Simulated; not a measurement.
Program: an electronic-structure code.

Input:

```yaml
crystal:
  periodic: [false, false, false]
  atoms:
    - { symbol: C, position_ang: [-1.036444, 0.832587, -1.003145] }
    - { symbol: Si, position_ang: [-0.611375, -0.249421, 0.445039] }
    - { symbol: Cl, position_ang: [-0.664635, -2.30457, -0.211708] }
total_charge: -1
magnetization:
  spin_polarized: true
basis:
  gaussian: { orbitals: def2-SVP }
hamiltonian:
  xc: pbe
  dispersion: d4
md:
  timestep: 2.0
  n_steps: 25
  ensemble: nvt_langevin
  temperature: 100000.0
  initial_velocities: maxwell_boltzmann
  seed: 466335
  friction: 0.005
```

Launched with:

```bash
$ dft run input.yaml --threads 1 --pin off --max-ram 2048MiB --backend cpu --events-out ev --progress --plain --runs-dir out
```

Problem. Is this a sound run?

Solution. The starting temperature is far beyond what bonds survive. The program accepted the input, but its numbers aren't properties of this system. All steps were run.

```
md step     0: t =     0.00 fs  T = 66666.7 K  F+E_penalty+E_count = -21416.49254711 eV  E_kin = 25.852000 eV  (426 SCF iters)
[... lines left out ...]
Total energy: -21410.41415994 eV, -786.8182078779 hartree
Atom 0 at     2.173090    -3.774869    -3.930086 Å, force     0.030571    -0.018518    -0.031312 eV/Å
Atom 1 at    -2.378025    -0.584160     3.705148 Å, force     0.094900    -0.099699    -0.386503 eV/Å
Atom 2 at    -1.385075    -1.625431    -0.325917 Å, force    -0.125472     0.118217     0.417815 eV/Å
Dipole moment:    -0.595225     0.433033     1.106393 e Å
```

Timing: the PBE-D4/def2-SVP dynamics run behind this (3 atoms in its input) took 89 s on one thread of Arm Neoverse V1, with a peak memory of 0.11 GiB. The host was shared, and the program was a development build.
